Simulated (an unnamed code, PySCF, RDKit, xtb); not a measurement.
# Which structure has the formula [C2H5O2]+?

Task: start from the formula [C2H5O2]+ (charge +1), draw up candidate structures, narrow them down in stages, and characterise the one that lies lowest at 298.15 K.

The funnel: GFN2-xTB relaxations, single points with a density functional, relaxations at r2SCAN-D4/def2-SVP, harmonic vibrations, and a last energy at a higher level. All values are calculated.

7 further runs of the same task are left out: 7 set aside as unsound or not needed.

**1. Candidates**

All bonding patterns within simple valence rules are listed by program: one Lewis structure each, at most two rings and one unusual centre or charged pair. O–O, O–halogen and N–halogen bonds and N–N–N chains are not drawn. That gives 14 candidates.

```csv
label,SMILES,spin
c134,C[C+](O)O,singlet
c333,C=C(O)[OH2+],singlet
c393,C[OH+]C=O,singlet
c403,O[C@@H]1C[OH+]1,singlet
c418,CC(=O)[OH2+],singlet
c451,C1OC[OH+]1,singlet
c480,[CH2+]C(O)O,singlet
c528,O/C=C\[OH2+],singlet
c537,O/C=C/[OH2+],singlet
c623,[OH2+][C@@H]1CO1,singlet
c672,O=CC[OH2+],singlet
c681,O[CH+]CO,singlet
c790,[CH2+]OCO,singlet
c877,CO[CH+]O,singlet
```

Candidates are built by distance geometry, with a force field where one applies, in up to four conformers (letters a to d).

**2. First filter: tight binding**

All 19 starts are relaxed the same way. One of them, c790a (enumerated, embedded by distance geometry and MMFF94), in full:

The input, start.xyz:

```xyz
9
c790a
C     -1.872455    -0.824754     1.217314
C     -0.584490     0.682040     0.099232
O     -1.743109     0.459960     0.944608
O     -0.851088     0.144669    -1.229459
H     -1.440533    -1.620046     0.642756
H     -2.725884    -1.026341     1.925239
H      0.284855     0.270286     0.448338
H     -0.455376     1.766734    -0.024871
H     -1.577742     0.665783    -1.544192
```

On the command line:

```
$ xtb start.xyz --gfn 2 --opt --chrg 1
```

Standard output (excerpt; [...] marks lines left out):

```text
* xtb version 6.7.1
[...]
          :  # basis functions                  21          :
[...]
          :  # electrons                        24          :
[...]
          :  Hamiltonian                  GFN2-xTB          :
[...]
          :  net charge                          1          :
          :  unpaired electrons                  0          :
[...]
   *** convergence criteria satisfied after 10 iterations ***
[...]
   *** GEOMETRY OPTIMIZATION CONVERGED AFTER 19 ITERATIONS ***
[...]
   *** convergence criteria satisfied after 3 iterations ***
[...]
         ::                     SUMMARY                     ::
         :::::::::::::::::::::::::::::::::::::::::::::::::::::
         :: total energy             -14.441171517815 Eh    ::
         :: gradient norm              0.000924662950 Eh/a0 ::
         :: HOMO-LUMO gap              3.071553839332 eV    ::
         ::.................................................::
         :: SCC energy               -14.568704439537 Eh    ::
         :: -> isotropic ES            0.134086740764 Eh    ::
         :: -> anisotropic ES         -0.005330875644 Eh    ::
         :: -> anisotropic XC          0.003925156010 Eh    ::
         :: -> dispersion             -0.002605055438 Eh    ::
         :: repulsion energy           0.127532921722 Eh    ::
         :: add. restraining           0.000000000000 Eh    ::
         :: total charge               1.000000000000 e     ::
         :::::::::::::::::::::::::::::::::::::::::::::::::::::
[...]
        12        2.0000           -0.6702682             -18.2389 (HOMO)
        13                         -0.5573907             -15.1674 (LUMO)
[...]
     #   Z          covCN         q      C6AA      α(0)
     1   6          2.725     0.148    24.763     8.147
     2   6          3.562     0.167    18.698     6.303
     3   8          1.696     0.007    14.398     5.123
     4   8          1.658    -0.360    20.092     6.051
     5   1          0.924     0.177     1.223     1.730
     6   1          0.924     0.200     1.098     1.638
     7   1          0.923     0.167     1.282     1.770
     8   1          0.923     0.138     1.473     1.898
     9   1          0.805     0.356     0.574     1.190
[...]
     #   Z sym  total        # sym  WBO       # sym  WBO       # sym  WBO
 ---------------------------------------------------------------------------
     1   6      3.764 --     3      1.758     5      0.927     6      0.921
     2   6      3.866 --     4      1.127     8      0.922     7      0.897
                             3      0.828
     3   8      2.687 --     1      1.758     2      0.828
     4   8      2.095 --     2      1.127     9      0.854
     5   1      0.969 --     1      0.927
     6   1      0.960 --     1      0.921
     7   1      0.972 --     2      0.897
     8   1      0.981 --     2      0.922
     9   1      0.873 --     4      0.854
 ---------------------------------------------------------------------------
[...]
molecular dipole:
                 x           y           z       tot (Debye)
 q only:       -2.862       0.069       0.946
   full:       -3.008       0.195       0.925       8.014
molecular quadrupole (traceless):
[...]
          | TOTAL ENERGY              -14.441171517815 Eh   |
          | GRADIENT NORM               0.000924662950 Eh/α |
          | HOMO-LUMO GAP               3.071553839332 eV   |
           -------------------------------------------------
[...]
```

**3. The minima found**

19 of the 19 relaxations converged; 2 ended on a minimum already found. 17 distinct structures remain:

| label | start | SMILES after | spin | energy (kcal/mol) | note |
| --- | --- | --- | --- | --- | --- |
| c134a | drawn | C[C+](O)O | singlet | 0.0 |  |
| c877b | drawn | CO[CH+]O | singlet | 13.7 |  |
| c877a | drawn | CO[CH+]O | singlet | 13.9 |  |
| c877c | drawn | CO[CH+]O | singlet | 14.9 |  |
| c877d | drawn | CO[CH+]O | singlet | 18.3 |  |
| c418a | drawn | [CH3][C][O].[OH2] ‡ | singlet | 23.6 | fell apart |
| c672a | drawn | O[CH+]CO | singlet | 31.1 | bonds changed |
| c528a | drawn | O/C=C\[OH2+] | singlet | 36.4 |  |
| c333a | drawn | C=C(O)[OH2+] | singlet | 37.5 |  |
| c681b | drawn | O[CH+]CO | singlet | 38.0 |  |
| c403a | drawn | O[C@@H]1C[OH+]1 | singlet | 39.3 |  |
| c790a | drawn | [CH2+]OCO | singlet | 41.8 |  |
| c537a | drawn | O/C=C/[OH2+] | singlet | 42.8 |  |
| c393a | drawn | C[OH+]C=O | singlet | 43.3 |  |
| c790b | drawn | [CH2+]OCO | singlet | 45.9 |  |
| c623a | drawn | [OH2+][C@@H]1CO1 | singlet | 48.0 |  |
| c451a | drawn | C1OC[OH+]1 | singlet | 54.9 |  |

‡ marks the bonded skeleton alone, with all bonds drawn single: no Lewis structure was assigned that passes a check against the bond lengths.

**4. Single points on the low minima**

A choice of the minima (the low ones first, few conformers of a pattern, up to a cap) and the lowest that fell apart get a single point at r2SCAN-D4/def2-SVP on the tight-binding geometry, and one at HF/STO-3G for comparison. The lowest singlets are also tried as triplets at the same geometry (label ending in t). Within 40 kcal/mol but not screened, among others: c877c, c877d. The first, c134a:

The input, input.yaml:

```yaml
crystal:
  periodic: [false, false, false]
  atoms:
    - {symbol: C, position_ang: [0.280594, 0.164058, -1.184207]}
    - {symbol: C, position_ang: [1.246855, 0.394824, -0.105143]}
    - {symbol: O, position_ang: [1.978179, 1.434925, -0.177001]}
    - {symbol: O, position_ang: [1.291531, -0.454617, 0.842694]}
    - {symbol: H, position_ang: [0.615171, 0.626064, -2.111128]}
    - {symbol: H, position_ang: [0.082742, -0.899195, -1.308048]}
    - {symbol: H, position_ang: [-0.670218, 0.635883, -0.914361]}
    - {symbol: H, position_ang: [2.624801, 1.638331, 0.527520]}
    - {symbol: H, position_ang: [1.908526, -0.332753, 1.591208]}
basis:
  gaussian:
    orbitals: def2-SVP
total_charge: 1
hamiltonian:
  xc: {name: r2SCAN}
  dispersion: d4
scf:
  lower_state_search: off
```

On the command line:

```
$ dft run input.yaml --threads 2 --pin off --max-ram 4350MiB --events-out events.jsonl --progress --plain --runs-dir runs
```

Standard output (excerpt; [...] marks lines left out):

```text
Warning: RAYON_NUM_THREADS=2 ignored (pool sized by the plan → 2); use --threads N
Functional definition: r2SCAN
  name "r2SCAN"
[...]
892 factors; their error is unknown
[...]
mean field -6234.18923506 eV, -229.1022287032 hartree, gradient 6.6e-6 eV, S^2 0.000000; 0 other end points of the search recorded, 0 dependent functions left out
reference -6234.18924249 eV, -229.1022289761 hartree; 16, 16 occupied and 65, 65 virtual orbitals, 892 factors
Total energy: -6234.21293512 eV, -229.1030996645 hartree
Checks for a lower state left out: stability, starts, cluster_reference, orbital_swaps, neighbouring_geometries, increment
```

Wall time 1.2 s (2 threads of Arm Neoverse V1, shared host).

Relative energies in kcal/mol, each column from its lowest structure that stays in one piece:

```
 label               SMILES     spin  GFN2-xTB  HF/STO-3G  r2SCAN-D4/def2-SVP
 c134a            C[C+](O)O  singlet       0.0        0.0                 0.0
 c877a             CO[CH+]O  singlet      13.9        4.0                15.6
 c877b             CO[CH+]O  singlet      13.7        4.2                16.4
 c418a  [CH3][C][O].[OH2] ‡  singlet      23.6       25.2                17.6
 c672a             O[CH+]CO  singlet      31.1       26.1                27.9
 c681b             O[CH+]CO  singlet      38.0       36.9                38.1
 c403a      O[C@@H]1C[OH+]1  singlet      39.3       34.3                43.2
 c528a         O/C=C\[OH2+]  singlet      36.4       34.4                44.2
 c333a         C=C(O)[OH2+]  singlet      37.5       38.6                45.4
c877at             CO[CH+]O  triplet         –          –               149.9
c134at            C[C+](O)O  triplet         –          –               158.7
```

‡ marks the bonded skeleton alone, with all bonds drawn single: no Lewis structure was assigned that passes a check against the bond lengths.

**5. Relaxing the best candidates**

3 candidates are relaxed at r2SCAN-D4/def2-SVP (chosen among the lowest in one piece). The first, c134a:

input.yaml: that of step 4 with these lines changed.

```diff
@@ -13,9 +13,6 @@
 basis:
-  gaussian:
-    orbitals: def2-SVP
+  gaussian: {orbitals: def2-SVP}
 total_charge: 1
-hamiltonian:
-  xc: {name: r2SCAN}
-  dispersion: d4
-scf:
-  lower_state_search: off
+hamiltonian: {xc: r2scan, dispersion: d4}
+scf: {lower_state_search: "off"}
+relax: {f_tol: 0.003}
```

On the command line:

```
$ dft run input.yaml --threads 2 --pin off --max-ram 4350MiB --events-out events.jsonl --progress --plain --runs-dir runs
```

Standard output (excerpt; [...] marks lines left out):

```text
Warning: RAYON_NUM_THREADS=2 ignored (pool sized by the plan → 2); use --threads N
[...]
[... 2 set-up lines as earlier in the session ...]
[...]
892 factors; their error is unknown
[...]
mean field -6234.18923471 eV, -229.1022286904 hartree, gradient 5.5e-6 eV, S^2 0.000000; 0 other end points of the search recorded, 0 dependent functions left out
[...]
reference -6234.18924214 eV, -229.1022289633 hartree; 16, 16 occupied and 65, 65 virtual orbitals, 892 factors
relax step   1: F+E_penalty+E_count = -6234.21292735 eV  Δ(F+E_penalty+E_count) = +0.000e0 eV  max|allowed force component| = 6.492e-1 eV/Å  Δτ_max = 0.0000 Å  (17 SCF iters, accepted)
[...]
relax step   6: F+E_penalty+E_count = -6234.23958020 eV  Δ(F+E_penalty+E_count) = -4.295e-6 eV  max|allowed force component| = 3.724e-3 eV/Å  Δτ_max = 0.0013 Å  (13 SCF iters, accepted)
[...]
Atom 0 at     0.279068     0.160119    -1.192418 Å, force    -0.000120     0.000251    -0.000001 eV/Å
Atom 1 at     1.246443     0.389044    -0.116654 Å, force    -0.000643     0.000035    -0.000867 eV/Å
Atom 2 at     1.981746     1.440160    -0.179170 Å, force     0.000402     0.000112     0.000540 eV/Å
Atom 3 at     1.293930    -0.462225     0.843881 Å, force     0.000419     0.000005     0.000364 eV/Å
Atom 4 at     0.620635     0.628988    -2.124012 Å, force    -0.000073    -0.000295     0.000128 eV/Å
Atom 5 at     0.078697    -0.912871    -1.307664 Å, force    -0.000168    -0.000184    -0.000067 eV/Å
Atom 6 at    -0.668034     0.649721    -0.893760 Å, force     0.000145    -0.000017    -0.000118 eV/Å
Atom 7 at     2.602817     1.597395     0.560053 Å, force     0.000080     0.000182     0.000101 eV/Å
Atom 8 at     1.922880    -0.282811     1.571278 Å, force    -0.000043    -0.000091    -0.000081 eV/Å
Dipole moment:     0.313849     0.109252     0.415850 e Å
Checks for a lower state left out: stability, starts, cluster_reference, orbital_swaps, neighbouring_geometries, increment
```

Wall time 9 s (2 threads of Arm Neoverse V1, shared host).

Energy change by step (eV): 0.0000, -0.0178, -0.0251, -0.0260, -0.0266, -0.0267, -0.0267.

After the run. Bond lengths: C1–C2 1.465 Å, C2–O3 1.284 Å, C2–O4 1.284 Å, C1–H5 1.097 Å, C1–H6 1.098 Å, C1–H7 1.107 Å, O3–H8 0.978 Å, O4–H9 0.978 Å. Some angles: C1–C2–O3 118.1°, C1–C2–O4 118.0°, O3–C2–O4 123.9°, C2–C1–H5 110.6°, C2–C1–H6 110.5°, C2–C1–H7 107.3°, C2–O3–H8 117.3°, C2–O4–H9 117.3°, H5–C1–H6 112.7°, H5–C1–H7 107.8°.

**6. After refinement**

```csv
label,spin,r2SCAN-D4/def2-SVP (kcal/mol),"r2SCAN-D4/def2-SVP, relaxed (kcal/mol)",time
c134a,singlet,0.0,0.0,9 s
c877a,singlet,15.6,15.0,8.7 s
c877b,singlet,16.4,15.4,41 s
```

c134a: Bond lengths: C1–C2 1.465 Å, C2–O3 1.284 Å, C2–O4 1.284 Å, C1–H5 1.097 Å, C1–H6 1.098 Å, C1–H7 1.107 Å, O3–H8 0.978 Å, O4–H9 0.978 Å. Some angles: C1–C2–O3 118.1°, C1–C2–O4 118.0°, O3–C2–O4 123.9°, C2–C1–H5 110.6°, C2–C1–H6 110.5°, C2–C1–H7 107.3°, C2–O3–H8 117.3°, C2–O4–H9 117.3°, H5–C1–H6 112.7°, H5–C1–H7 107.8°.

c877a: Bond lengths: C1–O3 1.477 Å, C2–O3 1.253 Å, C2–O4 1.280 Å, C1–H5 1.093 Å, C1–H6 1.097 Å, C1–H7 1.097 Å, C2–H8 1.102 Å, O4–H9 0.978 Å. Some angles: C1–O3–C2 121.9°, O3–C2–O4 120.7°, O3–C1–H5 104.2°, O3–C1–H6 108.2°, O3–C1–H7 108.2°, O3–C2–H8 116.7°, O4–C2–H8 122.6°, C2–O4–H9 114.0°, H5–C1–H6 112.0°, H5–C1–H7 112.1°.

c877b: Bond lengths: C1–O3 1.473 Å, C2–O3 1.260 Å, C2–O4 1.271 Å, C1–H5 1.096 Å, C1–H6 1.097 Å, C1–H7 1.096 Å, C2–H8 1.103 Å, O4–H9 0.983 Å. Some angles: C1–O3–C2 122.3°, O3–C2–O4 121.2°, O3–C1–H5 105.7°, O3–C1–H6 109.7°, O3–C1–H7 105.7°, O3–C2–H8 122.8°, O4–C2–H8 116.0°, C2–O4–H9 113.5°, H5–C1–H6 112.1°, H5–C1–H7 111.0°.

**7. Harmonic analysis of the finalists**

The lowest few in one piece go on as finalists. Harmonic vibrations at r2SCAN-D4/def2-SVP test each finalist and give the zero-point energy and the thermal terms. The first, c134a:

The input, input.yaml:

```yaml
crystal:
  periodic: [false, false, false]
  atoms:
    - {symbol: C, position_ang: [0.279068, 0.160119, -1.192418]}
    - {symbol: C, position_ang: [1.246443, 0.389044, -0.116654]}
    - {symbol: O, position_ang: [1.981746, 1.440160, -0.179170]}
    - {symbol: O, position_ang: [1.293930, -0.462225, 0.843881]}
    - {symbol: H, position_ang: [0.620635, 0.628988, -2.124012]}
    - {symbol: H, position_ang: [0.078697, -0.912871, -1.307664]}
    - {symbol: H, position_ang: [-0.668034, 0.649721, -0.893760]}
    - {symbol: H, position_ang: [2.602817, 1.597395, 0.560053]}
    - {symbol: H, position_ang: [1.922880, -0.282811, 1.571278]}
basis:
  gaussian: {orbitals: def2-SVP}
total_charge: 1
hamiltonian: {xc: r2scan, dispersion: d4}
scf: {lower_state_search: off}
phonons: {}
```

On the command line:

```
$ dft run input.yaml --threads 2 --pin off --max-ram 4350MiB --events-out events.jsonl --progress --plain --runs-dir runs
```

Standard output (excerpt; [...] marks lines left out):

```text
Warning: RAYON_NUM_THREADS=2 ignored (pool sized by the plan → 2); use --threads N
[... 2 set-up lines as earlier in the session ...]
[...]
892 factors; their error is unknown
[...]
mean field -6234.21590028 eV, -229.1032086321 hartree, gradient 4.4e-6 eV, S^2 0.000000; 0 other end points of the search recorded, 0 dependent functions left out
[...]
reference -6234.21590765 eV, -229.1032089027 hartree; 16, 16 occupied and 65, 65 virtual orbitals, 892 factors
[...]
892 factors; their error is unknown
mean field -6234.21574384 eV, -229.1032028830 hartree, gradient 2.0e-6 eV, S^2 0.000000; 0 other end points of the search recorded, 0 dependent functions left out
[...]
reference -6234.21575121 eV, -229.1032031536 hartree; 16, 16 occupied and 65, 65 virtual orbitals, 892 factors
[...]
892 factors; their error is unknown
[...]
Atom 2 at     1.981746     1.440160    -0.179170 Å, force     0.000386     0.000089     0.000530 eV/Å
Atom 3 at     1.293930    -0.462225     0.843881 Å, force     0.000418     0.000012     0.000346 eV/Å
Atom 4 at     0.620635     0.628988    -2.124012 Å, force    -0.000075    -0.000297     0.000130 eV/Å
Atom 5 at     0.078697    -0.912871    -1.307664 Å, force    -0.000166    -0.000164    -0.000066 eV/Å
Atom 6 at    -0.668034     0.649721    -0.893760 Å, force     0.000125    -0.000008    -0.000114 eV/Å
Atom 7 at     2.602817     1.597395     0.560053 Å, force     0.000087     0.000184     0.000110 eV/Å
Atom 8 at     1.922880    -0.282811     1.571278 Å, force    -0.000040    -0.000091    -0.000078 eV/Å
Dipole moment:     0.313848     0.109251     0.415849 e Å
Vibrations: 55.40 446.71 541.65 564.54 585.61 705.64 922.10 1022.62 1036.07 1104.30 1179.10 1352.49 1392.22 1427.65 1580.00 1636.84 3036.23 3145.25 3213.57 3676.85 3695.09 cm⁻¹, zero-point energy 2.003581 eV
Checks for a lower state left out: stability, starts, cluster_reference, orbital_swaps, neighbouring_geometries, increment
```

Wall time 59 s (2 threads of Arm Neoverse V1, shared host).

**8. Zero-point energy and free-energy terms**

At 298.15 K and 1 atm, ideal gas, rigid rotor and harmonic oscillator:

| label | SMILES | spin | point group | lowest mode (cm⁻¹) | zero-point (kcal/mol) | G − E (kcal/mol) |
| --- | --- | --- | --- | --- | --- | --- |
| c134a | C[C+](O)O | singlet | Cs | 55 | 46.2 | 28.9 |
| c877a | CO[CH+]O | singlet | Cs | 84 | 46.8 | 29.7 |
| c877b | CO[CH+]O | singlet | Cs | 115 | 46.8 | 29.8 |

**9. Last filter: a higher level**

Single points at CCSD(T)/def2-TZVP on the refined geometries decide the order.

c134a, CCSD(T)/def2-TZVP:

input.yaml: that of step 7 with these lines changed.

```diff
@@ -1 +1,3 @@
+basis:
+  gaussian: {orbitals: def2-TZVP}
 crystal:
@@ -12,7 +14,3 @@
     - {symbol: H, position_ang: [1.922880, -0.282811, 1.571278]}
-basis:
-  gaussian: {orbitals: def2-SVP}
 total_charge: 1
-hamiltonian: {xc: r2scan, dispersion: d4}
-scf: {lower_state_search: off}
-phonons: {}
+correlation: {method: ccsd_t, frozen_orbitals: {O: 1, H: 0, C: 1}}
```

On the command line:

```
$ dft run input.yaml --threads 2 --pin off --max-ram 4350MiB --events-out events.jsonl --progress --plain --runs-dir runs
```

Standard output (excerpt; [...] marks lines left out):

```text
Warning: RAYON_NUM_THREADS=2 ignored (pool sized by the plan → 2); use --threads N
Functional definition: HF
  name "HF"
[...]
1064 factors; integrals over basis functions are off by at most 1.2e-3 eV
[...]
mean field -6210.25838862 eV, -228.2227863175 hartree, gradient 1.3e-6 eV, S^2 0.000000; 0 other end points of the search recorded, 0 dependent functions left out
4 core orbitals not correlated: weight in the atoms' cores, before any rotation towards them, 1.000 or more for the frozen orbitals, at most 0.000 for the correlated occupied ones
reference -6210.25838862 eV, -228.2227863175 hartree; 12, 12 occupied and 138, 138 virtual orbitals, 1064 factors
second order -21.02278868 eV of doubles, -0.00000000 eV of singles
cycle   1  -21.06118604 eV  change   -3.8e-2 eV  update   1.0e-1
[...]
cycle   9  -21.67057710 eV  change   -1.6e-5 eV  update   2.3e-5
perturbative correction -0.83191047 eV, -0.0305721459 hartree
Total energy: -6232.76087619 eV, -229.0497374829 hartree
```

Run time: 29 s. Hardware: 2 threads of Arm Neoverse V1, shared host; peak memory 1.2 GiB.

**10. c877a at CCSD(T)/def2-TZVP**

The input, input.yaml:

```yaml
crystal:
  periodic: [false, false, false]
  atoms:
    - {symbol: C, position_ang: [-2.488732, 1.299394, 1.460315]}
    - {symbol: C, position_ang: [-1.401373, 3.390839, 1.069245]}
    - {symbol: O, position_ang: [-2.061029, 2.660200, 1.844745]}
    - {symbol: O, position_ang: [-1.071798, 2.977760, -0.096650]}
    - {symbol: H, position_ang: [-3.028177, 0.930404, 2.336196]}
    - {symbol: H, position_ang: [-3.138866, 1.380922, 0.580375]}
    - {symbol: H, position_ang: [-1.591201, 0.705132, 1.248532]}
    - {symbol: H, position_ang: [-1.127504, 4.390520, 1.444025]}
    - {symbol: H, position_ang: [-0.558789, 3.627286, -0.618164]}
basis:
  gaussian:
    orbitals: def2-TZVP
total_charge: 1
correlation:
  method: ccsd_t
  frozen_orbitals: {O: 1, H: 0, C: 1}
```

On the command line:

```
$ dft run input.yaml --threads 2 --pin off --max-ram 4350MiB --events-out events.jsonl --progress --plain --runs-dir runs
```

Standard output (excerpt; [...] marks lines left out):

```text
Warning: RAYON_NUM_THREADS=2 ignored (pool sized by the plan → 2); use --threads N
[... 2 set-up lines as earlier in the session ...]
[...]
1063 factors; integrals over basis functions are off by at most 1.3e-3 eV
[...]
mean field -6209.73310268 eV, -228.2034824152 hartree, gradient 1.5e-6 eV, S^2 0.000000; 0 other end points of the search recorded, 0 dependent functions left out
4 core orbitals not correlated: weight in the atoms' cores, before any rotation towards them, 1.000 or more for the frozen orbitals, at most 0.000 for the correlated occupied ones
reference -6209.73310268 eV, -228.2034824152 hartree; 12, 12 occupied and 138, 138 virtual orbitals, 1063 factors
second order -20.97342160 eV of doubles, -0.00000000 eV of singles
cycle   1  -20.98040768 eV  change   -7.0e-3 eV  update   1.1e-1
[...]
cycle  10  -21.64781457 eV  change    1.3e-5 eV  update   1.3e-5
perturbative correction -0.84416001 eV, -0.0310223083 hartree
Total energy: -6232.22507727 eV, -229.0300472357 hartree
```

Wall time 32 s (2 threads of Arm Neoverse V1, shared host); peak memory 1.2 GiB.

(Continued in part 2 of 2.)
